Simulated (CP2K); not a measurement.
**One shape, several levels: CH3F (fluoromethane)**

Aim: a comparison of 4 runs (HF/3-21G, AM1, PM3, PM6) of CH3F (fluoromethane). 

The calculation is run with CP2K 2026.2.

## (1) Starting point

CH3F has 5 atoms, charge 0, and is taken as a singlet. As SMILES, `CF`. The C1–H4 distance was set to 1.420 Å, away from the relaxed value.

Bond lengths: C1–F2 1.376 Å, C1–H3 1.092 Å, C1–H5 1.092 Å. Angles: F2–C1–H3 109.1°, F2–C1–H5 109.1°, H3–C1–H5 109.9°. A long bond or contact: C1–H4 1.420 Å.

## (2) A single-point energy at HF/3-21G (run 1)

molecule.inp

```
&GLOBAL
  PROJECT_NAME molecule
  RUN_TYPE ENERGY
  PRINT_LEVEL MEDIUM
&END GLOBAL
&FORCE_EVAL
  METHOD Quickstep
  &DFT
    BASIS_SET_FILE_NAME ./3_21g.basis
    POTENTIAL_FILE_NAME POTENTIAL
    ! Quickstep
    &QS
      METHOD GAPW
      EPS_DEFAULT 1.0E-10
    &END QS
    ! real-space grids
    &MGRID
      CUTOFF 280
      REL_CUTOFF 50
      NGRIDS 4
    &END MGRID
    &POISSON
      PERIODIC NONE
      POISSON_SOLVER MULTIPOLE
    &END POISSON
    ! SCF settings
    &SCF
      SCF_GUESS ATOMIC
      EPS_SCF 1.0E-07
      MAX_SCF 100
      ADDED_MOS 10
      &DIAGONALIZATION
        ALGORITHM STANDARD
      &END DIAGONALIZATION
      &MIXING
        METHOD DIRECT_P_MIXING
        ALPHA 0.4
      &END MIXING
    &END SCF
    ! functional
    &XC
      &XC_FUNCTIONAL NONE
      &END XC_FUNCTIONAL
      &HF
        FRACTION 1
        &SCREENING
          EPS_SCHWARZ 1.0E-10
        &END SCREENING
        &MEMORY
          MAX_MEMORY 1050
        &END MEMORY
      &END HF
    &END XC
    &PRINT
      &MOMENTS
        PERIODIC F
        REFERENCE COM
        MAX_MOMENT 1
      &END MOMENTS
      &MO ON
        ENERGIES T
        OCCUPATION_NUMBERS T
        NDIGITS 6
        &EACH
          QS_SCF 0
        &END EACH
        ADD_LAST NUMERIC
      &END MO
      &LOWDIN ON
      &END LOWDIN
      &HIRSHFELD OFF
      &END HIRSHFELD
    &END PRINT
  &END DFT
  &SUBSYS
    &CELL
      ABC 9 8.7 9
      PERIODIC NONE
    &END CELL
    &COORD
      C     -0.034471    -0.196017     0.241726
      F      1.110329    -0.939417     0.065326
      H     -0.902471    -0.855817     0.175926
      H     -0.104800     0.796000    -0.772000
      H     -0.003571     0.279583     1.224626
    &END COORD
    &TOPOLOGY
      &CENTER_COORDINATES
      &END CENTER_COORDINATES
    &END TOPOLOGY
    &KIND C
      BASIS_SET 3-21G
      POTENTIAL ALL
      LEBEDEV_GRID 194
      RADIAL_GRID 100
    &END KIND
    &KIND F
      BASIS_SET 3-21G
      POTENTIAL ALL
      LEBEDEV_GRID 194
      RADIAL_GRID 100
    &END KIND
    &KIND H
      BASIS_SET 3-21G
      POTENTIAL ALL
      LEBEDEV_GRID 194
      RADIAL_GRID 100
    &END KIND
  &END SUBSYS
&END FORCE_EVAL
```

Started as:

```console
$ OMP_NUM_THREADS=1 cp2k.psmp molecule.inp > molecule.out
```

The program printed:

```text
CP2K| version string:                                       CP2K version 2026.2
[...]
 GLOBAL| Method name                                                        CP2K
[...]
 GLOBAL| Run type                                                         ENERGY
[...]
 DFT| Spin restricted Kohn-Sham (RKS) calculation                            RKS
 DFT| Multiplicity                                                             1
[...]
 DFT| Charge                                                                   0
[...]
 QS| Method:                                                                GAPW
[...]
 QS| Density cutoff [a.u.]:                                                140.0
[...]
 QS| Relative density cutoff [a.u.]:                                        25.0
[...]
                             - Atoms:                                          5
[...]
                             - Spherical basis functions:                     24
[...]
 Number of electrons:                                                         18
[...]
     1 P_Mix/Diag. 0.40E+00    0.4     0.57593654      -138.2749594925 -1.38E+02
[...]
    15 DIIS/Diag.  0.92E-07    0.2     0.00000002      -138.2389752422  8.53E-14
  *** SCF run converged in    15 steps ***
[...]
  Overlap energy of the core charge distribution:               0.00000165847355
  Self energy of the core charge distribution:               -137.90755818045756
  Core Hamiltonian energy:                                    -10.18184290308381
  Hartree energy:                                              37.72706872793260
  Exchange-correlation energy:                                  0.00000000000000
  Hartree-Fock Exchange energy:                               -16.18214694430829
[...]
                     Mulliken Population Analysis
 #  Atom  Element  Kind  Atomic population                           Net charge
       1     C        1          6.092804                             -0.092804
       2     F        2          9.403281                             -0.403281
       3     H        3          0.796863                              0.203137
       4     H        3          0.909824                              0.090176
       5     H        3          0.797228                              0.202772
 # Total charge                             18.000000                 -0.000000
[...]
  Dipole moment [Debye]
    X= -0.1818087E+01 Y=  0.9301025E+00 Z=  0.5513768E+00  Total=      2.1153128
 ENERGY| Total FORCE_EVAL ( QS ) energy [hartree]           -138.238975242234829
[...]
```

Run time: 3.3 s. Hardware: 1 thread of Arm Neoverse V1, shared host; peak memory 0.42 GiB.

## (3) The energy at AM1 (run 2)

molecule.pdb

```
HETATM    1 C    MOL A   1      -0.034  -0.196   0.242  1.00  0.00           C
HETATM    2 F    MOL A   1       1.110  -0.939   0.065  1.00  0.00           F
HETATM    3 H    MOL A   1      -0.902  -0.856   0.176  1.00  0.00           H
HETATM    4 H    MOL A   1      -0.105   0.796  -0.772  1.00  0.00           H
HETATM    5 H    MOL A   1      -0.004   0.280   1.225  1.00  0.00           H
END
```

job.inp

```
&GLOBAL
  PROJECT job
  RUN_TYPE ENERGY
  PRINT_LEVEL MEDIUM
&END GLOBAL

&FORCE_EVAL
  METHOD QUICKSTEP
  &DFT
    &QS
      METHOD AM1
      EPS_DEFAULT 1.0E-10
      &SE
        &COULOMB
          CUTOFF [angstrom] 50
          RC_RANGE [angstrom] 0
        &END COULOMB
        &EXCHANGE
          CUTOFF [angstrom] 50
          RC_RANGE [angstrom] 0
        &END EXCHANGE
      &END SE
    &END QS
    &POISSON
      PERIODIC NONE
      POISSON_SOLVER ANALYTIC
    &END POISSON
    &SCF
      SCF_GUESS ATOMIC
      EPS_SCF 1.0E-07
      MAX_SCF 150
      ADDED_MOS 8
      &DIAGONALIZATION
        ALGORITHM STANDARD
      &END DIAGONALIZATION
      &MIXING
        METHOD DIRECT_P_MIXING
        ALPHA 0.4
      &END MIXING
    &END SCF
    # extra output
    &PRINT
      &MOMENTS
        PERIODIC F
        REFERENCE COM
        MAX_MOMENT 1
      &END MOMENTS
      &MO ON
        ENERGIES T
        OCCUPATION_NUMBERS T
        NDIGITS 6
        &EACH
          QS_SCF 0
        &END EACH
        ADD_LAST NUMERIC
      &END MO
      &HIRSHFELD OFF
      &END HIRSHFELD
    &END PRINT
  &END DFT
  # atoms, cell and kinds
  &SUBSYS
    # vacuum box
    &CELL
      ABC 18 17.7 18
      PERIODIC NONE
    &END CELL
    &TOPOLOGY
      COORD_FILE_NAME molecule.pdb
      COORD_FILE_FORMAT PDB
      CONN_FILE_FORMAT OFF
      &CENTER_COORDINATES
      &END CENTER_COORDINATES
    &END TOPOLOGY
  &END SUBSYS
&END FORCE_EVAL
```

Started as:

```console
$ OMP_NUM_THREADS=1 cp2k.psmp -i job.inp > job.out 2>&1
```

The program printed:

```text
CP2K| version string:                                       CP2K version 2026.2
[...]
 GLOBAL| Method name                                                        CP2K
[...]
 GLOBAL| Run type                                                         ENERGY
[...]
 *** WARNING in qs_environment.F:2210 :: More added MOs requested than     ***
 *** available. The full set of unoccupied MOs will be used. Use           ***
 *** 'ADDED_MOS -1' to always use all available MOs and to get rid of this ***
[...]
                             - Atoms:                                          5
[...]
                             - Spherical basis functions:                     11
[...]
 Number of electrons:                                                         14
[...]
     1 P_Mix/Diag. 0.40E+00    0.0     0.73166867       -21.1366148353 -2.11E+01
[...]
    16 DIIS/Diag.  0.16E-06    0.0     0.00000009       -24.0331268266 -2.49E-13
  *** SCF run converged in    16 steps ***
  Core-core repulsion energy [eV]:                            508.23470198929891
  Core Hamiltonian energy [eV]:                             -1067.94391681522984
  Two-electron integral energy [eV]:                         -188.53084905193984
  Electronic energy [eV]:                                   -1162.20934134119966
  Total energy [eV]:                                         -653.97463935190081
  Atomic reference energy [eV]:                               652.30336619073694
  Heat of formation [kcal/mol]:                               -38.54047772674340
[...]
 SE_DIPOLE| Moment [Debye]          1.32617376      -0.85722089      -0.20976577
 SE_DIPOLE| Derivative [a.u.]       0.00000000       0.00000000       0.00000000
 ENERGY| Total FORCE_EVAL ( QS ) energy [hartree]            -24.033126826599542
[...]
```

It took 0.26 s on 1 thread of Arm Neoverse V1, shared host.

Run 3 isn't shown in full; the table further down has it.

## (4) The energy at PM6 (run 4)

qs.inp

```
&GLOBAL
  PROJECT qs
  RUN_TYPE ENERGY
  PRINT_LEVEL MEDIUM
&END GLOBAL
&FORCE_EVAL
  METHOD QUICKSTEP
  &DFT
    &QS
      METHOD PM6
      EPS_DEFAULT 1.0E-10
      &SE
        &COULOMB
          CUTOFF [angstrom] 50
          RC_RANGE [angstrom] 0
        &END COULOMB
        &EXCHANGE
          CUTOFF [angstrom] 50
          RC_RANGE [angstrom] 0
        &END EXCHANGE
      &END SE
    &END QS
    &POISSON
      PERIODIC NONE
      POISSON_SOLVER ANALYTIC
    &END POISSON
    &SCF
      SCF_GUESS ATOMIC
      EPS_SCF 1.0E-07
      MAX_SCF 80
      ADDED_MOS 2
      &DIAGONALIZATION
        ALGORITHM STANDARD
      &END DIAGONALIZATION
      &MIXING
        METHOD DIRECT_P_MIXING
        ALPHA 0.4
      &END MIXING
    &END SCF
    &PRINT
      &MOMENTS
        PERIODIC F
        REFERENCE COM
        MAX_MOMENT 1
      &END MOMENTS
      &MO ON
        ENERGIES T
        OCCUPATION_NUMBERS T
        NDIGITS 6
        &EACH
          QS_SCF 0
        &END EACH
        ADD_LAST NUMERIC
      &END MO
      &HIRSHFELD OFF
      &END HIRSHFELD
    &END PRINT
  &END DFT
  &SUBSYS
    &CELL
      ABC 12 11.7 12
      PERIODIC NONE
    &END CELL
    &COORD
      C     -0.034471    -0.196017     0.241726
      F      1.110329    -0.939417     0.065326
      H     -0.902471    -0.855817     0.175926
      H     -0.104800     0.796000    -0.772000
      H     -0.003571     0.279583     1.224626
    &END COORD
    &TOPOLOGY
      &CENTER_COORDINATES
      &END CENTER_COORDINATES
    &END TOPOLOGY
  &END SUBSYS
&END FORCE_EVAL
```

Started as:

```console
$ OMP_NUM_THREADS=1 cp2k.psmp qs.inp > qs.out
```

The program printed:

```text
CP2K| version string:                                       CP2K version 2026.2
[...]
 GLOBAL| Method name                                                        CP2K
[...]
 GLOBAL| Run type                                                         ENERGY
[...]
                             - Atoms:                                          5
[...]
                             - Spherical basis functions:                     11
[...]
 Number of electrons:                                                         14
[...]
     1 P_Mix/Diag. 0.40E+00    0.0     0.71850280       -20.5705672080 -2.06E+01
[...]
    23 DIIS/Diag.  0.69E-07    0.0     0.00000006       -23.2779436320 -7.11E-14
  *** SCF run converged in    23 steps ***
  Core-core repulsion energy [eV]:                            502.85722968589477
  Core Hamiltonian energy [eV]:                             -1045.45506633807349
  Two-electron integral energy [eV]:                         -181.65444582045927
  Electronic energy [eV]:                                   -1136.28228924830319
  Total energy [eV]:                                         -633.42505956240836
  Atomic reference energy [eV]:                               632.10774619073686
  Heat of formation [kcal/mol]:                               -30.37797042387212
[...]
 SE_DIPOLE| Moment [Debye]          1.41612666      -1.12701415       0.00622733
 SE_DIPOLE| Derivative [a.u.]       0.00000000       0.00000000       0.00000000
 ENERGY| Total FORCE_EVAL ( QS ) energy [hartree]            -23.277943632028524
[...]
```

Wall time 0.26 s (1 thread of Arm Neoverse V1, shared host).

## (5) The series

| run | level | scheme | SCF iteration cap | cell | energy (Eh) | dipole moment (D) | HOMO energy (eV) | LUMO energy (eV) | wall time |
| --- | --- | --- | --- | --- | --- | --- | --- | --- | --- |
| 1 | HF/3-21G | GAPW | 100 | (9, 8.7, 9) | -138.238975 | 2.12 | -12.70 | 5.74 | 3.3 s |
| 2 | AM1 | – | 150 | (18, 17.7, 18) | -24.033127 | 1.59 | -11.44 | 2.25 | 0.26 s |
| 3 | PM3 | – | 80 | (14, 13.7, 14) | -22.207862 | 1.50 | -12.21 | 1.88 | 0.26 s |
| 4 | PM6 | – | 80 | (12, 11.7, 12) | -23.277944 | 1.81 | -12.15 | 3.11 | 0.26 s |

## (6) Outcome

| quantity | value |
| --- | --- |
| run 4: total energy | -23.27794 Eh |
| run 4: dipole moment | 1.81 D |
| run 4: HOMO energy | -12.15 eV |
| run 4: LUMO energy | 3.11 eV |
| run 4: HOMO–LUMO gap | 15.26 eV |
| run 4: heat of formation | -30.4 kcal/mol |

What this shows: The dipole moment runs from 1.50 D (PM3) to 2.12 D (HF/3-21G). The HOMO–LUMO gap runs from 13.69 eV (AM1) to 18.43 eV (HF/3-21G). All runs together took 4.1 s, the longest 3.3 s.
